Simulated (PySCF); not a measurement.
Gas-phase reaction: 3 AlOH + 2 C3H6 (cyclic) + 6 H = 3 Al(CH3)2OH

Method: PySCF energies plus ideal-gas RRHO corrections (1 bar). † marks an energy on the PBE0/def2-TZVP geometry and frequencies. MP2 freezes the core. Open shells (unrestricted): H (multiplicity 2); the rest are closed-shell singlets. B3LYP is the form with VWN-RPA correlation. Al(CH3)2OH: computed as isolated molecules; such fragments, hydroxides, amides, oligomers or adducts are transient or little studied in the gas. MP2 isn't extrapolated to the basis-set limit.

```
level               ΔH°(298 K), kJ
------------------  --------------
B3LYP/def2-TZVP†             -1971
M06-2X/def2-TZVP†              [?]
MP2/def2-TZVPP†              -1952
r2SCAN/def2-TZVP†            -2030
ωB97M-V/def2-TZVP†             [?]
```

Task: Some entries are withheld; supply them.

Result: 
- M06-2X/def2-TZVP†, ΔH°(298 K), kJ: -1959
- ωB97M-V/def2-TZVP†, ΔH°(298 K), kJ: -1974
